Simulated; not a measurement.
in.yaml

```yaml
crystal:
  periodic: [false, false, false]
  atoms:
    - {symbol: As, position_ang: [0.000000, 0.000000, 0.000000]}
    - {symbol: Mg, position_ang: [0.000000, 0.000000, 4.699000]}
basis:
  gaussian: {orbitals: aug-cc-pVDZ}
total_charge: 1
correlation: {method: sc_nevpt2, electrons: outside_noble_gas, active_space: {window: {electrons: 2, orbitals: 2}, places: [1, 2]}}
scf: {lower_state_search: off}
```

```sh
$ dft run in.yaml --threads 1 --pin off --events-out ev --progress --plain --max-ram 2393MiB
```

(1) One thing in this input was set wrong on purpose, beside settings that are merely unusual. What is the gravest fault, and what does the program do?

Answers

(1) Two definitions of the active space. How the run ends: refused.
```
Error: invalid value for `correlation.active_space`: name one of window, places and ras
```

Time and hardware: the calculation behind this (2 atoms in its input) lasted 0.03 s of wall time on one thread of Intel Xeon Platinum 8488C. The host was shared, so the time is rough. The program was a development build.
